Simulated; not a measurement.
Species: C$_{4}$H$_{6}$, SMILES `C=C[C]C` (charge 0, multiplicity 3).

Question: Give a relaxed geometry from B3LYP-D3(BJ)/def2-TZVP.

Answer: This is not unique; one that fits is the end point of this relaxation (other conformers can exist; outside a Z-matrix the atoms follow the SMILES, hydrogens last).
Z-matrix (Å, degrees):
```
C
C 1 1.3612
C 2 1.3813 1 126.77
H 3 1.0802 2 120.89 1 -179.99
H 3 1.0814 4 118.06 2 -179.98
H 2 1.0958 1 116.03 3 180.00
C 1 1.4614 2 137.83 6 0.00
H 7 1.0948 1 111.80 2 120.05
H 7 1.0948 8 107.06 1 -122.77
H 7 1.0994 8 107.62 9 -115.45
```
